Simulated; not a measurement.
**Nudged elastic band run: BH4NO**

Input file:

```yaml
crystal:
  periodic: [false, false, false]
  atoms:
    - { symbol: B, position_ang: [0.088026, -0.242888, 0.097751] }
    - { symbol: H, position_ang: [0.017755, -0.610607, 1.243728] }
    - { symbol: O, position_ang: [1.289585, -0.077531, -0.518945] }
    - { symbol: H, position_ang: [2.032121, -0.277998, 0.04044] }
    - { symbol: "N", position_ang: [-1.083486, 0.017513, -0.612511] }
    - { symbol: H, position_ang: [-1.996977, -0.085709, -0.214776] }
    - { symbol: H, position_ang: [-1.074523, 0.32532, -1.568887] }
basis:
  gaussian: { orbitals: def2-SVP }
hamiltonian:
  xc: { name: BHLYP }
  dispersion: d4
neb:
  order_check: false
  images: 5
  f_tol: 0.03
  max_iterations: 60
  final_atoms:
    - { symbol: B, position_ang: [-1.67869325, -1.50889843, -0.65038048] }
    - { symbol: H, position_ang: [1.42271744, -0.02669465, 1.15608194] }
    - { symbol: O, position_ang: [1.3317598, 0.31363274, 0.26698214] }
    - { symbol: H, position_ang: [1.95199283, -0.19169051, -0.25699582] }
    - { symbol: "N", position_ang: [-1.34879692, -0.19163813, -0.67915914] }
    - { symbol: H, position_ang: [-1.97907151, 0.52805693, -0.99948857] }
    - { symbol: H, position_ang: [-0.42740739, 0.12533204, -0.37024008] }
  initial_path:
    images:
      - { positions_ang: [[0.088026, -0.242888, 0.097751], [0.017755, -0.610607, 1.243728], [1.289585, -0.077531, -0.518945], [2.032121, -0.277998, 0.04044], [-1.083486, 0.017513, -0.612511], [-1.996977, -0.085709, -0.214776], [-1.074523, 0.32532, -1.568887]] }
      - { positions_ang: [[0.06018923, -0.16121284, 0.06398216], [0.25150413, -0.40360278, 1.22541178], [1.39582043, -0.06435153, -0.3020652], [1.98201222, -0.51898592, 0.02621897], [-1.16913433, 0.01854962, -0.66625115], [-2.00821357, -0.31544285, -0.36118934], [-1.2396771, 0.49314632, -1.51930723]] }
      - { positions_ang: [[0.03235247, -0.07953768, 0.03021332], [0.48525325, -0.19659857, 1.20709556], [1.50205585, -0.05117206, -0.08518539], [1.93190343, -0.75997385, 0.01199795], [-1.25478267, 0.01958623, -0.7199913], [-2.01945014, -0.54517671, -0.50760269], [-1.40483119, 0.66097263, -1.46972745]] }
      - { positions_ang: [[0.0045157, 0.00213747, -0.00355552], [0.71900238, 0.01040565, 1.18877935], [1.60829128, -0.03799259, 0.13169441], [1.88179465, -1.00096177, -0.00222308], [-1.340431, 0.02062285, -0.77373145], [-2.03068671, -0.77491056, -0.65401603], [-1.56998529, 0.82879895, -1.42014768]] }
      - { positions_ang: [[-0.55655395, -0.50154116, -0.21916384], [0.95357406, -0.00196112, 1.17788021], [1.51611412, 0.07921585, 0.17679032], [1.90519404, -0.73120468, -0.08714733], [-1.34321964, -0.05013081, -0.74220734], [-2.01348164, -0.34058807, -0.76917354], [-1.18912599, 0.59430998, -1.07017848]] }
      - { positions_ang: [[-1.1176236, -1.00521979, -0.43477216], [1.18814575, -0.01432789, 1.16698108], [1.42393696, 0.1964243, 0.22188623], [1.92859344, -0.46144759, -0.17207157], [-1.34600828, -0.12088447, -0.71068324], [-1.99627657, 0.09373443, -0.88433106], [-0.80826669, 0.35982101, -0.72020928]] }
      - { positions_ang: [[-1.67869325, -1.50889843, -0.65038048], [1.42271744, -0.02669465, 1.15608194], [1.3317598, 0.31363274, 0.26698214], [1.95199283, -0.19169051, -0.25699582], [-1.34879692, -0.19163813, -0.67915914], [-1.97907151, 0.52805693, -0.99948857], [-0.42740739, 0.12533204, -0.37024008]] }
```

Command:

```bash
$ dft run input.yaml --threads 1 --pin off --max-ram 2048MiB --backend cpu --events-out ev --progress --plain --runs-dir out
```

Output, in part (warnings, iteration lines, the closing report on the highest movable image, with atoms numbered from 0):

```
NEB end point (image 0): max|allowed force component| = 6.085e-3 eV/Å (the criterion of neb.relax_end_points is 1.000e-2)
NEB end point (image 6): max|allowed force component| = 2.028e-3 eV/Å (the criterion of neb.relax_end_points is 1.000e-2)
NEB iter   1: max|band force component| = 5.600e1 eV/Å  barrier→ = 22.7571 eV  barrier← = 18.3384 eV  Δτ_max = 0.2000 Å  (166 SCF iters)
NEB iter   2: max|band force component| = 1.729e1 eV/Å  barrier→ = 8.9323 eV  barrier← = 4.5136 eV  Δτ_max = 0.1962 Å  (151 SCF iters)
NEB iter   3: max|band force component| = 9.279e0 eV/Å  barrier→ = 5.7926 eV  barrier← = 1.3740 eV  Δτ_max = 0.2000 Å  (144 SCF iters)
NEB iter   4: max|band force component| = 3.949e0 eV/Å  barrier→ = 6.0487 eV  barrier← = 1.6300 eV  Δτ_max = 0.1920 Å  (142 SCF iters)
NEB iter   5: max|band force component| = 3.193e0 eV/Å  barrier→ = 5.5661 eV  barrier← = 1.1474 eV  Δτ_max = 0.1968 Å  (149 SCF iters)
NEB iter   6: max|band force component| = 9.037e0 eV/Å  barrier→ = 5.5708 eV  barrier← = 1.1521 eV  Δτ_max = 0.0990 Å  (143 SCF iters)
NEB iter   7: max|band force component| = 2.357e0 eV/Å  barrier→ = 4.8694 eV  barrier← = 0.4507 eV  Δτ_max = 0.1965 Å  (138 SCF iters)
NEB iter   8: max|band force component| = 2.239e0 eV/Å  barrier→ = 5.1612 eV  barrier← = 0.7425 eV  Δτ_max = 0.2000 Å  (142 SCF iters)
NEB iter   9: max|band force component| = 2.379e0 eV/Å  barrier→ = 5.1977 eV  barrier← = 0.7790 eV  Δτ_max = 0.1016 Å  (149 SCF iters)
NEB iter  10: max|band force component| = 7.203e-1 eV/Å  barrier→ = 5.1087 eV  barrier← = 0.6900 eV  Δτ_max = 0.1910 Å  (137 SCF iters)
NEB iter  11: max|band force component| = 6.482e-1 eV/Å  barrier→ = 5.0561 eV  barrier← = 0.6375 eV  Δτ_max = 0.1963 Å  (144 SCF iters)
NEB iter  12: max|band force component| = 8.291e-1 eV/Å  barrier→ = 4.7716 eV  barrier← = 0.3529 eV  Δτ_max = 0.0981 Å  (139 SCF iters)
NEB iter  13: max|band force component| = 8.648e-1 eV/Å  barrier→ = 4.7877 eV  barrier← = 0.3690 eV  Δτ_max = 0.0507 Å  (135 SCF iters)
NEB iter  14: max|band force component| = 2.670e0 eV/Å  barrier→ = 4.7632 eV  barrier← = 0.3445 eV  CI = image 2  Δτ_max = 0.0984 Å  (132 SCF iters)
NEB iter  15: max|band force component| = 1.312e0 eV/Å  barrier→ = 4.9914 eV  barrier← = 0.5727 eV  CI = image 2  Δτ_max = 0.1036 Å  (136 SCF iters)
NEB iter  16: max|band force component| = 3.665e-1 eV/Å  barrier→ = 5.0240 eV  barrier← = 0.6053 eV  CI = image 2  Δτ_max = 0.0929 Å  (130 SCF iters)
NEB iter  17: max|band force component| = 2.112e-1 eV/Å  barrier→ = 5.0172 eV  barrier← = 0.5985 eV  CI = image 2  Δτ_max = 0.0955 Å  (131 SCF iters)
NEB iter  18: max|band force component| = 1.506e-1 eV/Å  barrier→ = 5.0109 eV  barrier← = 0.5923 eV  CI = image 2  Δτ_max = 0.0785 Å  (130 SCF iters)
NEB iter  19: max|band force component| = 1.219e-1 eV/Å  barrier→ = 5.0063 eV  barrier← = 0.5876 eV  CI = image 2  Δτ_max = 0.0318 Å  (129 SCF iters)
NEB iter  20: max|band force component| = 7.008e-2 eV/Å  barrier→ = 5.0043 eV  barrier← = 0.5856 eV  CI = image 2  Δτ_max = 0.0214 Å  (131 SCF iters)
NEB iter  21: max|band force component| = 4.487e-2 eV/Å  barrier→ = 5.0033 eV  barrier← = 0.5846 eV  CI = image 2  Δτ_max = 0.0148 Å  (130 SCF iters)
NEB iter  22: max|band force component| = 2.651e-2 eV/Å  barrier→ = 5.0028 eV  barrier← = 0.5841 eV  CI = image 2  Δτ_max = 0.0138 Å  (220 SCF iters)
NEB iter  23: max|band force component| = 4.735e-2 eV/Å  barrier→ = 5.0024 eV  barrier← = 0.5838 eV  CI = image 2  Δτ_max = 0.0069 Å  (27 SCF iters)
NEB iter  24: max|band force component| = 7.895e-2 eV/Å  barrier→ = 5.0024 eV  barrier← = 0.5837 eV  CI = image 2  Δτ_max = 0.0034 Å  (124 SCF iters)
NEB iter  25: max|band force component| = 9.524e-2 eV/Å  barrier→ = 5.0023 eV  barrier← = 0.5836 eV  CI = image 2  Δτ_max = 0.0017 Å  (110 SCF iters)
NEB iter  26: max|band force component| = 2.200e-2 eV/Å  barrier→ = 5.0023 eV  barrier← = 0.5836 eV  CI = image 2  Δτ_max = 0.0000 Å  (225 SCF iters)
Total energy: -4270.64843196 eV, -156.9434351250 hartree
Atom 0 at    -0.372360    -0.319196     0.448608 Å, force    -0.002234     0.000590     0.002454 eV/Å
Atom 1 at     0.899693    -0.207685     1.105061 Å, force    -0.000463     0.000240    -0.000292 eV/Å
Atom 2 at     1.178581     0.207476     0.107489 Å, force    -0.001754    -0.003470     0.002167 eV/Å
Atom 3 at     1.642980    -0.507331    -0.343512 Å, force     0.001532     0.001550    -0.001560 eV/Å
Atom 4 at    -1.147410    -0.117945    -0.667822 Å, force     0.005297     0.003938    -0.007647 eV/Å
Atom 5 at    -2.124862    -0.348072    -0.684328 Å, force    -0.000352    -0.001705     0.004659 eV/Å
Atom 6 at    -0.804120     0.340853    -1.498697 Å, force    -0.002027    -0.001143     0.000219 eV/Å
Dipole moment:     0.095056    -0.048152    -0.645357 e Å
```

The forces met the threshold. The band force fell under the threshold earlier too, but the program's further tests of the path sent the band on. Neighbouring images differ by up to 4.0 eV, so the band resolves the path poorly. A vibrational analysis at the climbing image gives one clearly imaginary mode, 1335i cm⁻¹: a first-order saddle point. The orbitals stay closed-shell, which can raise the energy where a bond breaks towards radicals; this wasn't checked here.

Final band (atoms are numbered from 1 in the order of the input):

```json
{"image": "0", "path coordinate (Å)": "0.00", "energy (eV)": "0.00", "B1–H2 (Å)": "1.21", "B1–O3 (Å)": "1.36", "H2–O3 (Å)": "2.24"}
{"image": "1", "path coordinate (Å)": "0.90", "energy (eV)": "0.96", "B1–H2 (Å)": "1.19", "B1–O3 (Å)": "1.38", "H2–O3 (Å)": "1.97"}
{"image": "2", "path coordinate (Å)": "1.79", "energy (eV)": "5.00", "B1–H2 (Å)": "1.44", "B1–O3 (Å)": "1.67", "H2–O3 (Å)": "1.12"}
{"image": "3", "path coordinate (Å)": "2.48", "energy (eV)": "4.54", "B1–H2 (Å)": "2.05", "B1–O3 (Å)": "2.33", "H2–O3 (Å)": "0.97"}
{"image": "4", "path coordinate (Å)": "3.17", "energy (eV)": "4.45", "B1–H2 (Å)": "2.57", "B1–O3 (Å)": "2.80", "H2–O3 (Å)": "0.96"}
{"image": "5", "path coordinate (Å)": "3.86", "energy (eV)": "4.43", "B1–H2 (Å)": "3.18", "B1–O3 (Å)": "3.22", "H2–O3 (Å)": "0.96"}
{"image": "6", "path coordinate (Å)": "4.55", "energy (eV)": "4.42", "B1–H2 (Å)": "3.88", "B1–O3 (Å)": "3.64", "H2–O3 (Å)": "0.96"}
```

The run took 3 min on 1 thread of Arm Neoverse V1, with other jobs on the host, peak memory 0.11 GiB.
